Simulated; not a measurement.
Voigt–Reuss–Hill shear modulus (GPa) of 39 elemental solids other than molecular ones, computed with PBE (PAW) and with LDA (PAW). The set holds measured phases with no doubt noted on the run or the magnetic state but for the caveats below. 8 more of the class have both values but aren't in it, for one of these reasons: built or high-temperature cells, doubts on the run or the magnetic state, unlike cells, values of zero, layered or molecular crystals. Solids without a value at one level (not run, failed, or a magnetic order lost), or held back for tests, aren't counted.

Every twentieth of the way through the set, in order of the shift (worked out from unrounded values):

```csv
solid,PBE,LDA,shift (%)
hcp Zr,34.4,26.3,-24
hcp Ti,47.4,42.5,-10.5
bcc Li,5.05,4.94,-2.2
diamond-structure Si,62.3,63.1,+1.3
hcp Be,162,171,+5.5
hcp Os,263,290,+10.4
hcp Re,176,195,+10.6
hcp Tc,143,161,+12.6
fcc Ir,221,251,+13.6
bcc Na,2.90,3.34,+15.1
bcc K,1.18,1.38,+16.5
fcc Ni,98.6,116,+17.8
fcc Sr,5.71,6.81,+19.3
bcc Ba,5.76,6.96,+21
fcc Cu,52.4,66.3,+26
bcc Cs,0.62,0.79,+29
hcp Co,104,135,+30
hcp Tl,4.74,6.25,+32
hcp Zn,41.8,57.1,+37
fcc Ag,27.9,41.3,+48
hcp Cd,13.6,29.1,+113
```

The shift from PBE to LDA has a median of +16.5 %, and eight in ten lie between -2.8 % and +37 %; LDA is the larger in 33 of 39. Each level is at its own cell, so the shift holds the change of volume too.

The program's runs of these crystals have no spin polarisation, but for bcc Fe, hcp Co, fcc Ni.

Density-functional runs with spin start from parallel moments for bcc Fe, parallel moments for hcp Co, parallel moments for fcc Ni.

Spin–orbit coupling is left out, also for the solids with elements from indium on (fcc Pt, hcp Os, bcc Ba, white tin (β-Sn), double-hcp La, hcp Tl, fcc Ir, hcp Re, bcc Cs, hcp Hf and 3 more); its size isn't shown.

Each level is taken at its own relaxed cell. The program's density-functional and Hartree–Fock values are scalar-relativistic unless marked +SOC, with PAW data made under PBE.
